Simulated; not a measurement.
Results of G0W0@HSE06 (hard PAW, contour deformation) for diamond-structure Ge.

The cell has the measured lattice parameters. Conventional cell: a = 5.6580 Å, b = 5.6580 Å, c = 5.6580 Å, α = 90.00°, β = 90.00°, γ = 90.00°.

The quasiparticle gap at Γ at a fixed k mesh 2×2×2:

```json
[
 {"response cutoff": "200 eV, 534 empty bands", "value (eV)": "1.318"},
 {"response cutoff": "250 eV, 747 empty bands", "value (eV)": "1.302"},
 {"response cutoff": "300 eV, 982 empty bands", "value (eV)": "1.291"},
 {"response cutoff": "400 eV, 1511 empty bands", "value (eV)": "1.280"}
]
```

Taking the value to converge with the response cutoff E as E^(−3/2), extrapolate from the last two rows.

With y = y∞ + c/w and weights w = 5196 and 8000 for the last two rows, y∞ = (w2 y2 − w1 y1)/(w2 − w1) = (8000 × 1.280 − 5196 × 1.291)/2804 = 1.260 eV, which lies 0.020 beyond the last row. Successive pairs of rows give 1.262, 1.256, 1.260. The limit also hangs on the law assumed, so its last digits aren't firm.

The other settings are not extrapolated, so this is the limit in one setting alone. The 2×2×2 mesh is too coarse for the exchange and the screening in Ge, so neither this limit nor the gap below is a converged gap of Ge: the mesh can shift them by far more than the response cutoff does.

At the last cutoff the smallest gap on this mesh is 1.04 eV, with an edge away from Γ.

Spin–orbit coupling is not included.

Note: filled d or f shells below the valence bands can shift G0W0 gaps through exchange with them, which wasn't tested here. Note: GW on a hybrid start was not checked against another program.

The program is an electronic-structure code.
